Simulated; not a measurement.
The input, for the program:

```yaml
crystal:
  periodic: [false, false, false]
  atoms:
    - {symbol: Al, position_ang: [0.000000, 0.000000, 1.016200]}
    - {symbol: P, position_ang: [0.000000, 0.000000, -3.613800]}
    - {symbol: H, position_ang: [0.000000, 0.000000, 2.597600]}
basis:
  gaussian: {orbitals: 6-31G, fitting: {mean_field: def2-universal-jkfit}}
magnetization: {spin_polarized: false, initial_magnetization: 1}
correlation: {method: sc_nevpt2, electrons: outside_noble_gas, active_space: {window: {electrons: 1, orbitals: 3}, states: [{multiplicity: 2, weights: [1, 1, 1, 1]}]}}
```

```sh
$ dft run in.yaml --threads 1 --pin off --events-out ev --progress --plain --max-ram 2393MiB
```

Log:

```
274 factors; integrals over basis functions are off by at most 9.8e-2 eV
mean field evaluation 1: about -15861.8977 eV, gradient 1.5e1 eV
mean field evaluation 2: about -15856.9612 eV, gradient 1.9e1 eV
mean field evaluation 4: about -15864.7703 eV, gradient 2.8e0 eV
mean field evaluation 8: about -15864.8799 eV, gradient 6.7e-4 eV
mean field evaluation 16: about -15864.8799 eV, gradient 1.1e-5 eV
mean field evaluation 32: about -15864.6872 eV, gradient 2.7e-1 eV
mean field evaluation 64: about -15864.6673 eV, gradient 4.7e-1 eV
mean field evaluation 96: about -15864.8799 eV, gradient 1.8e-5 eV
mean field -15864.87986909 eV, -583.0235815873 hartree, gradient 8.0e-7 eV, S^2 0.750000; 16 other end points of the search recorded, 0 dependent functions left out
reference -15864.87986909 eV, -583.0235815873 hartree; 15, 14 occupied and 13, 14 virtual orbitals, 274 factors
Error: 4 states are sought, and the space of determinants holds 3 states of this symmetry and spin
```

The run gave no result to rely on (stopped by an error).

Ran on 1 thread of Arm Neoverse V1, shared host: 0.63 s wall, 0.14 GiB peak host memory.
